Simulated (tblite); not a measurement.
# [Si2NH8]+ (SMILES [NH3+][SiH2][SiH3]): GFN1-xTB

What is the vertical ionisation energy of [Si2NH8]+ at GFN1-xTB? Input form: an ASE script.

The calculation is run with tblite 0.8.0.

10 further runs of the same task are left out: 10 set aside as unsound or not needed.

### 1 The molecule

[Si2NH8]+: 11 atoms, total charge +1, spin state singlet. As SMILES, `[NH3+][SiH2][SiH3]`. The shape is that of a GFN2-xTB optimisation.

Bond lengths: N1–Si2 1.992 Å, Si2–Si3 2.353 Å, N1–H4 1.021 Å, N1–H5 1.019 Å, N1–H6 1.019 Å, Si2–H7 1.464 Å, Si2–H8 1.463 Å, Si3–H9 1.467 Å, Si3–H10 1.467 Å, Si3–H11 1.456 Å. Some angles: N1–Si2–Si3 105.3°, N1–Si2–H7 94.1°, N1–Si2–H8 94.2°, Si3–Si2–H7 123.7°, Si3–Si2–H8 123.6°, Si2–N1–H4 110.9°, Si2–N1–H5 112.1°, Si2–N1–H6 112.1°, Si2–Si3–H9 106.9°, Si2–Si3–H10 106.8°.

### 2 Energy and gradient at GFN1-xTB

The input, molecule.xyz:

```xyz
11

N     -0.973470     1.256340    -0.374100
Si    -0.461110    -0.662630    -0.521450
Si     1.453450    -0.897820     0.826640
H     -1.804770     1.454500    -0.932340
H     -0.235650     1.876130    -0.706390
H     -1.187900     1.523260     0.585930
H     -0.428650    -0.650540    -1.985210
H     -1.784700    -1.156160    -0.141870
H      1.074790    -0.478200     2.180120
H      2.463290     0.023060     0.294370
H      1.884720    -2.287950     0.774290
```

The input, job.py:

```python
"""GFN1-xTB energy and gradient with ASE"""
import json
import numpy as np
from ase.io import read
from tblite.ase import TBLite
from ase.units import kcal, mol as mol_
from ase.units import Debye

atoms = read("molecule.xyz")
start = atoms.get_positions()

atoms.calc = TBLite(
    method="GFN1-xTB",
    charge=1,
    accuracy=0.1,
    spin_polarization=1.0,
    verbosity=0,
)
print(f"Potential energy: {atoms.get_potential_energy() / (kcal / mol_):.6f} kcal/mol")
print(f"Dipole: {np.linalg.norm(atoms.get_dipole_moment()) / Debye:.4f} D")
print("Charges:", np.round(atoms.get_charges(), 4))
print("Forces (eV/angstrom):")
for a, F in zip(atoms, atoms.get_forces()):
    print(f"{a.symbol:<2} {F[0]:11.6f} {F[1]:11.6f} {F[2]:11.6f}")
json.dump(dict(energy=atoms.get_potential_energy(), forces=atoms.get_forces().tolist(), dipole=atoms.get_dipole_moment().tolist(), charges=atoms.get_charges().tolist(),
               symbols=atoms.get_chemical_symbols(), start=start.tolist(), final=atoms.positions.tolist()), open("results.json", "w"))
```

Launch:

```console
$ python job.py
```

Output:

```text
Potential energy: -6781.560793 kcal/mol
Dipole: 3.6999 D
Charges: [-0.3652  0.3889  0.3265  0.2779  0.2702  0.2702 -0.0356 -0.0354 -0.0386
 -0.0385 -0.0203]
Forces (eV/angstrom):
N    -0.032965   -0.094260   -0.049052
Si    0.192144    0.139805    0.157753
Si   -0.321887    0.020172   -0.235105
H     0.133378    0.065829    0.115152
H    -0.176392    0.022219    0.069775
H     0.000795    0.087341   -0.168223
H    -0.081477   -0.039558   -0.072497
H    -0.106703   -0.046221   -0.065750
H     0.116231   -0.064669    0.019091
H     0.073564   -0.079583    0.081233
H     0.203313   -0.011076    0.147623
```

Run time: 1.6 s. Hardware: 1 thread of Intel Xeon at 2.50GHz (Skylake/Cascade Lake), shared host; peak memory 0.09 GiB.

### 3 Doublet [Si2NH8]2+, same level

The input, start.xyz:

```xyz
11

N     -0.973470     1.256340    -0.374100
Si    -0.461110    -0.662630    -0.521450
Si     1.453450    -0.897820     0.826640
H     -1.804770     1.454500    -0.932340
H     -0.235650     1.876130    -0.706390
H     -1.187900     1.523260     0.585930
H     -0.428650    -0.650540    -1.985210
H     -1.784700    -1.156160    -0.141870
H      1.074790    -0.478200     2.180120
H      2.463290     0.023060     0.294370
H      1.884720    -2.287950     0.774290
```

The input, job.py:

```python
import json
import numpy as np
from ase.io import read
from tblite.ase import TBLite
from ase.units import Debye

atoms = read("start.xyz")
start = atoms.get_positions()

atoms.calc = TBLite(
    method="GFN1-xTB",
    charge=2,
    multiplicity=2,
    accuracy=0.1,
    spin_polarization=1.0,
)
print(f"E: {atoms.get_potential_energy():.6f} eV")
print(f"Dipole: {np.linalg.norm(atoms.get_dipole_moment()) / Debye:.4f} D")
for a, q in zip(atoms, atoms.get_charges()):
    print(f"{a.symbol}{a.index + 1} {q:+.4f}")
print("Forces (eV/angstrom):")
for a, F in zip(atoms, atoms.get_forces()):
    print(f"{a.symbol:<2} {F[0]:11.6f} {F[1]:11.6f} {F[2]:11.6f}")
json.dump(dict(energy=atoms.get_potential_energy(), forces=atoms.get_forces().tolist(), dipole=atoms.get_dipole_moment().tolist(), charges=atoms.get_charges().tolist(),
               symbols=atoms.get_chemical_symbols(), start=start.tolist(), final=atoms.positions.tolist()), open("results.json", "w"))
```

Launch:

```console
$ python job.py
```

Output:

```text
------------------------------------------------------------
  cycle        total energy    energy error   density error
------------------------------------------------------------
      1     -10.01626028779  -1.0118991E+01   3.2298424E-01
      2     -10.12561973195  -1.0935944E-01   1.4911281E-01
      3     -10.12825327382  -2.6335419E-03   4.2922553E-02
      4     -10.12880102601  -5.4775219E-04   1.4895142E-02
      5     -10.12983949222  -1.0384662E-03   4.9875895E-03
      6     -10.12990498448  -6.5492263E-05   2.0779259E-03
      7     -10.12992433756  -1.9353077E-05   1.0392426E-03
      8     -10.12992927585  -4.9382950E-06   1.7325455E-04
      9     -10.12992916754   1.0831323E-07   1.4801470E-04
     10     -10.12992929856  -1.3101915E-07   1.7615993E-05
     11     -10.12992929998  -1.4261232E-09   5.0855376E-06
     12     -10.12992930001  -2.5249136E-11   3.7406737E-06
     13     -10.12992930009  -7.8998141E-11   3.6330616E-07
------------------------------------------------------------

 total:                                   0.033 sec
E: -275.649417 eV
Dipole: 0.3915 D
N1 -0.3648
Si2 +0.6182
Si3 +0.5632
H4 +0.3163
H5 +0.3005
H6 +0.3005
H7 +0.0702
H8 +0.0703
H9 +0.0314
H10 +0.0316
H11 +0.0626
Forces (eV/angstrom):
N     0.366090   -0.722216    0.073429
Si   -1.119177    0.704308   -0.655790
Si    1.005440   -0.123996    0.706253
H    -0.073494    0.193502   -0.002248
H    -0.116048    0.292873   -0.004607
H    -0.114624    0.292916   -0.004480
H     0.406598   -0.137047   -0.288194
H    -0.116521   -0.329858    0.397686
H    -0.251603    0.050491    0.122880
H     0.019078    0.149675   -0.242891
H    -0.005740   -0.370648   -0.102039
```

Run time: 1.6 s. Hardware: 1 thread of Intel Xeon at 2.50GHz (Skylake/Cascade Lake), shared host; peak memory 0.091 GiB.

### 4 Results

At GFN1-xTB:

```
                                            quantity         value
                     singlet [Si2NH8]+: total energy  -10.80710 Eh
         singlet [Si2NH8]+: largest force on an atom    0.399 eV/Å
                    doublet [Si2NH8]2+: total energy  -10.12993 Eh
        doublet [Si2NH8]2+: largest force on an atom    1.476 eV/Å
vertical ionisation energy (to the doublet dication)     18.427 eV
```

Removing an electron at fixed nuclei costs 18.43 eV (425 kcal/mol). The largest force (singlet [Si2NH8]+) is 0.40 eV/Å: the shape isn't a stationary point for this species at this level. xTB total energies overstate such differences by several eV unless an empirical shift is taken off; none is applied here.
